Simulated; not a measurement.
A first try at a single point from an input written key by key of C₃H₇ClO, SMILES OCCCCl, using the program's Python interface.

Script `run_deck.py`:
```python
'''C3H7ClO through the session interface.'''

import dft as az
import numpy as np


def main() -> None:
    deck = {
        'crystal': {
            'periodic': [False, False, False],
            'atoms': [
                {'symbol': 'O', 'position_ang': [-0.7342, -0.6191, 1.9962]},
                {'symbol': 'C', 'position_ang': [-0.7809, -0.0542, 0.6606]},
                {'symbol': 'C', 'position_ang': [0.59, -0.2076, 0.0707]},
                {'symbol': 'C', 'position_ang': [0.7917, 0.1873, -1.3871]},
                {'symbol': 'Cl', 'position_ang': [0.3777, 1.8946, -1.6654]},
                {'symbol': 'H', 'position_ang': [-1.6698, -0.3983, 2.3495]},
                {'symbol': 'H', 'position_ang': [-1.484, -0.6049, 0.073]},
                {'symbol': 'H', 'position_ang': [-1.0385, 1.0167, 0.7014]},
                {'symbol': 'H', 'position_ang': [0.9412, -1.2375, 0.2396]},
                {'symbol': 'H', 'position_ang': [1.3359, 0.3765, 0.7059]},
                {'symbol': 'H', 'position_ang': [0.002, -0.4006, -1.9676]},
                {'symbol': 'H', 'position_ang': [1.746, -0.0082, -1.7429]},
            ],
        },
        'basis': {'gaussian': {'orbitals': 'def2-SVP'}},
        'hamiltonian': {'xc': 'pbe0'},
        'output': {'forces': True},
        'scf': {'xc': 'pbe0'},
    }
    session = az.Session.from_dict(deck)
    r = session.plan(threads=1).execute().report

    for key in ('converged', 'free_energy_ev', 'reference_energy_ev', 'n_frozen', 'n_occupied', 'n_virtual'):
        print(f'{key:22s} {r[key]}')
    symbols = ['O', 'C', 'C', 'C', 'Cl', 'H', 'H', 'H', 'H', 'H', 'H', 'H']

    forces = np.array(r['forces_ev_ang'])
    print('largest force', round(float(np.linalg.norm(forces, axis=1).max()), 4), 'eV/A, rms', round(float(np.sqrt((forces ** 2).mean())), 4))
    charges = r['charge_distribution']
    dipole = np.array(charges['dipole_moment_e_ang']) * 4.803205
    print('dipole (D): {:.3f} {:.3f} {:.3f}, length {:.3f}'.format(*dipole, np.linalg.norm(dipole)))
    print('atom  Mulliken   Lowdin')
    for symbol, m, l in zip(symbols, charges['mulliken_charges_e'], charges['lowdin_charges_e']):
        print(f'{symbol:4s} {m:9.3f} {l:8.3f}')


if __name__ == '__main__':
    main()
```

```console
$ python run_deck.py
Traceback (most recent call last):
  File "run_deck.py", line 49, in <module>
    main()
    ~~~~^^
  File "run_deck.py", line 31, in main
    session = az.Session.from_dict(deck)
dft.RefusalError: scf.xc: unknown field `xc`, expected one of max_iter, algorithm, n_extra_bands, self_checks, convergence, lower_state_search, omitted_lower_state_checks, lower_solution_reach, mixing, occupations, eigensolver, initial_density, exx
$ echo $?
1
```

What is wrong, and how is it mended?

The fault: key in wrong section. Mended:

Script `run_deck.py`:
```python
'''C3H7ClO through the session interface.'''

import dft as az
import numpy as np


def main() -> None:
    deck = {
        'crystal': {
            'periodic': [False, False, False],
            'atoms': [
                {'symbol': 'O', 'position_ang': [-0.7342, -0.6191, 1.9962]},
                {'symbol': 'C', 'position_ang': [-0.7809, -0.0542, 0.6606]},
                {'symbol': 'C', 'position_ang': [0.59, -0.2076, 0.0707]},
                {'symbol': 'C', 'position_ang': [0.7917, 0.1873, -1.3871]},
                {'symbol': 'Cl', 'position_ang': [0.3777, 1.8946, -1.6654]},
                {'symbol': 'H', 'position_ang': [-1.6698, -0.3983, 2.3495]},
                {'symbol': 'H', 'position_ang': [-1.484, -0.6049, 0.073]},
                {'symbol': 'H', 'position_ang': [-1.0385, 1.0167, 0.7014]},
                {'symbol': 'H', 'position_ang': [0.9412, -1.2375, 0.2396]},
                {'symbol': 'H', 'position_ang': [1.3359, 0.3765, 0.7059]},
                {'symbol': 'H', 'position_ang': [0.002, -0.4006, -1.9676]},
                {'symbol': 'H', 'position_ang': [1.746, -0.0082, -1.7429]},
            ],
        },
        'basis': {'gaussian': {'orbitals': 'def2-SVP'}},
        'hamiltonian': {'xc': 'pbe0'},
        'output': {'forces': True},
    }
    session = az.Session.from_dict(deck)
    r = session.plan(threads=1).execute().report

    for key in ('converged', 'free_energy_ev', 'reference_energy_ev', 'n_frozen', 'n_occupied', 'n_virtual'):
        print(f'{key:22s} {r[key]}')
    symbols = ['O', 'C', 'C', 'C', 'Cl', 'H', 'H', 'H', 'H', 'H', 'H', 'H']

    forces = np.array(r['forces_ev_ang'])
    print('largest force', round(float(np.linalg.norm(forces, axis=1).max()), 4), 'eV/A, rms', round(float(np.sqrt((forces ** 2).mean())), 4))
    charges = r['charge_distribution']
    dipole = np.array(charges['dipole_moment_e_ang']) * 4.803205
    print('dipole (D): {:.3f} {:.3f} {:.3f}, length {:.3f}'.format(*dipole, np.linalg.norm(dipole)))
    print('atom  Mulliken   Lowdin')
    for symbol, m, l in zip(symbols, charges['mulliken_charges_e'], charges['lowdin_charges_e']):
        print(f'{symbol:4s} {m:9.3f} {l:8.3f}')


if __name__ == '__main__':
    main()
```

After the fix:

```console
$ python run_deck.py
converged              True
free_energy_ev         -17776.432431909616
reference_energy_ev    -17776.432431909616
n_frozen               0
n_occupied             [25, 25]
n_virtual              [84, 84]
largest force 4.439 eV/A, rms 1.2548
dipole (D): -0.934 -0.949 -0.250, length 1.355
atom  Mulliken   Lowdin
O       -0.372    0.013
C        0.170    0.022
C       -0.134   -0.103
C       -0.018   -0.091
Cl      -0.177    0.151
H        0.195    0.030
H        0.015   -0.024
H        0.037   -0.018
H        0.056    0.017
H        0.061    0.021
H        0.090    0.008
H        0.076   -0.025
```

What to keep in mind:
- Total energies depend on the basis set; only differences at equal settings carry meaning.
- The geometry is a force-field or estimated start, not a minimum of this method, and the basis set is short of its limit.
- The Löwdin charges here are taken after orthogonalising the functions within each atom; they differ from plain Löwdin charges, and their signs can be unphysical.
- Finished in 5.4 s on 1 thread of Arm Neoverse V1, on a shared host, peak memory 0.27 GiB.

(Lines on the test bed's own set-up are left out of the output.)
